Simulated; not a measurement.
The same path of H₆SSi₂ (9 atoms, charge 0, multiplicity 1) was run twice with different band settings. Lost on the way: H3–S4. Made: Si1–H3.

Theory: UKS B3LYP-D4/def2-SVP.

Relaxed end points:

```xyz
9
Properties=species:S:1:pos:R:3
Si -1.288 -0.751 0.088
Si 1.100 -0.999 0.287
H -0.397 1.596 -1.650
S -0.885 1.699 -0.390
H -1.384 -0.296 1.549
H 1.364 -2.345 0.892
H 1.768 -0.994 -1.058
H 1.831 0.015 1.118
H -2.110 2.076 -0.836
```

```xyz
9
Properties=species:S:1:pos:R:3
Si -0.851 0.064 -0.101
Si 1.289 -0.838 0.260
H -1.464 -0.544 -1.320
S -0.579 2.201 -0.346
H -1.746 -0.241 1.055
H 1.169 -2.318 0.424
H 2.172 -0.547 -0.907
H 1.896 -0.259 1.493
H -1.887 2.481 -0.559
```

Common settings: movable images 5; climbing image yes; spring 5.0 eV/Å²; optimiser quadratic models (default); force threshold 0.03 eV/Å; iteration limit 60; end points relaxed.

| run | start path |
| --- | --- |
| 1 | through a guess of the saddle point |
| 2 | straight line |

Q: What does each run give, and how far can it be trusted?

A: Run 1: converged after 11 iterations, highest image 0.470 eV above the first end. Neighbouring images differ by up to 1.3 eV, so the band resolves the path poorly. A vibrational analysis at the climbing image gives one clearly imaginary mode, 739i cm⁻¹: a first-order saddle point.
Run 2: converged after 14 iterations, highest image 0.470 eV above the first end. Neighbouring images differ by up to 1.3 eV, so the band resolves the path poorly. Another band between the same ends (5 images) ends at a top of the same energy, where a vibrational analysis finds 1 clearly imaginary mode.
The orbitals stay closed-shell, which can raise the energy where a bond breaks towards radicals; this wasn't checked here.

Wall times: B3LYP-D4/def2-SVP relaxation (2 runs, 9 atoms), 12 to 43 s each; B3LYP-D4/def2-SVP vibrational analysis, 67 s; B3LYP-D4/def2-SVP path search (2 runs, 9 atoms), 2 to 2.6 min each. They ran on 2 threads of Arm Neoverse V2. Launch command: `dft run input.yaml --threads 2 --pin off --max-ram 3072MiB --backend cpu --events-out ev --progress --plain --runs-dir out`. The times give a sense of scale, and aren't a controlled comparison. The hosts were shared with other jobs. The program was a development build.
